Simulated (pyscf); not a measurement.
O=Ge=O (SMILES [O]=[Ge]=[O]) + H₂ (SMILES [H][H]) → O=GeH–OH (SMILES [O]=[GeH][OH]) (addition across a multiple bond or ene-type step; singlet surface; H–H broken, Ge–H, H–O formed). PySCF, gas phase, ωB97X-D3(BJ)/def2-SVP geometries. Energies in kJ/mol from the separated reactants.

| level | barrier | reaction energy |
|---|---|---|
| ωB97X-D3(BJ)/def2-TZVP | 103.6 | -199.5 |
| PBE/def2-TZVP | 91.5 | -163.1 |
| r²SCAN/def2-TZVP | 95.6 | -181.5 |
| PBE0-D3(BJ)/def2-TZVP | … | -198.7 |
| M06-2X/def2-TZVP | 102.8 | -204.8 |
| ωB97M-D3(BJ)/def2-TZVP | … | … |

### Question
Complete the blanks.

### Answer

- PBE0-D3(BJ)/def2-TZVP, barrier: 90.5
- ωB97M-D3(BJ)/def2-TZVP, barrier: 103.7
- ωB97M-D3(BJ)/def2-TZVP, reaction energy: -196.1

The functionals in the table span 13.2 kJ/mol in this barrier, from PBE0-D3(BJ) to ωB97M-D3(BJ)/def2-TZVP. On the product side the descent ends in a point that may be a rotor saddle (no frequency run), 14.1 kJ/mol over the lowest minimum found and 289.0 kJ/mol under the saddle at ωB97X-D3(BJ)/def2-TZVP. At the saddle there is also a short Ge–H contact that neither side keeps. O=GeH–OH lies 178.7 kJ/mol over its isomer HO–Ge:–OH [singlet] (electronic energy, ωB97M-D3(BJ)/def2-TZVP). This is the saddle that the search found; another between the same sides may lie lower. Elements up to Kr have no core potential and no relativistic terms here.
